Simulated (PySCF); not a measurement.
How strong are the bonds of 2,3-butadien-1-ol?

System: 2,3-butadien-1-ol, `C=C=CCO` (C4H6O). Non-hydrogen atoms are numbered in `[CH2:1]=[C:2]=[CH:3][CH2:4][OH:5]`.

These are calculated values, M06-2X/def2-TZVP in PySCF (grid level 3) at geometries from PBE0-D3(BJ)/def2-SVP. Thermal corrections: GFN2-xTB frequencies, unscaled, ideal gas at 298.15 K and 1 bar, quasi-RRHO entropy. These were taken at the GFN2-xTB minima.

| bond | r / Å | radicals | BDE(298 K) / kJ/mol | BDFE / kJ/mol | D₀ / kJ/mol | Dₑ / kJ/mol |
| --- | --- | --- | --- | --- | --- | --- |
| C3–C4 | 1.506 | `[CH]=C=C` + `[CH2]O` | 329 | 275 | 322 | 350 |
| C4–H | 1.107 | `C=C=C[CH]O` + H• | 350 | 315 | 344 | 379 |
| C4–O5 | 1.402 | `[CH2]C=C=C` + OH• | 352 | 304 | 346 | 372 |
| C3–H | 1.098 | `C=C=[C]CO` + H• | 376 | 337 | 369 | 405 |
| C1–H | 1.095 | `[CH]=C=CCO` + H• | 381 | 344 | 374 | 409 |
| O5–H | 0.963 | `C=C=CC[O]` + H• | 431 | 396 | 425 | 466 |

Homolysis to relaxed radicals in the gas phase; the table need not hold every single bond outside rings.

Weakest of these: C3–C4 (329 kJ/mol); strongest: O5–H (431 kJ/mol).

Caveats: the order of C4–H and C4–O5, of C3–H and C1–H is undecided: the gaps lie inside the method's error (some 10 kJ/mol, one structure a species); radicals beside a multiple bond are drawn in one resonance form, and their spin spreads.

Cost: the PySCF run behind this (11 atoms in its input) needed 4.9 min on one thread of Arm Neoverse V2, with a peak memory of 0.59 GiB. The host was shared with other jobs, which can slow a run.
